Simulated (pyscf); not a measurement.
## Routes from HO–SiH(F)–F + H•

Candidate steps break at most two bonds and form at most two. Each was searched with GFN2-xTB (tblite) first. PySCF, gas phase, ωB97X-D3(BJ)/def2-SVP geometries. Correlated levels are frozen-core, on RHF or UHF. ΔMP2 is the change of the MP2 total energy from the triple- to the quadruple-zeta basis. Energies: CCSD(T)/def2-TZVPP + ΔMP2(QZVPP), kcal/mol, from the separated reactants, doublet surface; ΔG‡ with ideal gas, 1 atm, RRHO with modes under 100 cm⁻¹ raised to 100, one conformer, R ln 2 for chiral ones without a mode under 150 cm⁻¹.

| products | type | ΔE‡ | ΔE | ΔG‡ 298 K | ΔG‡ 900 K | ν‡ (cm⁻¹) |
|---|---|---|---|---|---|---|
| F–SiH•–F + H₂O | substitution at O | 37.2 | +16.9 | 45.3 | 60.0 | 1249i |
| HO–SiH•–F + HF | atom transfer | 43.1 | +25.1 | 50.7 | 65.2 | 801i |

Row 1: On the product side the descent ends in a complex, 5.8 kcal/mol under the separated species and 22.2 kcal/mol under the saddle at ωB97X-D3(BJ)/def2-TZVP. 

Plain bond fissions and candidates not yet searched are not listed, and one of them may be faster. Each barrier is that of the saddle found; lower ones may exist. The CCSD(T) − MP2 part came from the unnamed code, without density fitting, on the same reference.
